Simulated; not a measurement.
# Surface energy of the (111) face of bcc Ta at several levels of theory

No measured value is used here.

```csv
level (code),value (J/m²)
LDA,?
PBE,2.72
r²SCAN,2.97
```

Fill in the missing entries.


- LDA, value (J/m²): 3.05

Density-functional levels without +SOC have no spin–orbit coupling. Computed faces are unreconstructed. Each level is taken at its own relaxed cell. The program's density-functional and Hartree–Fock values are scalar-relativistic unless marked +SOC, with PAW data made under PBE.
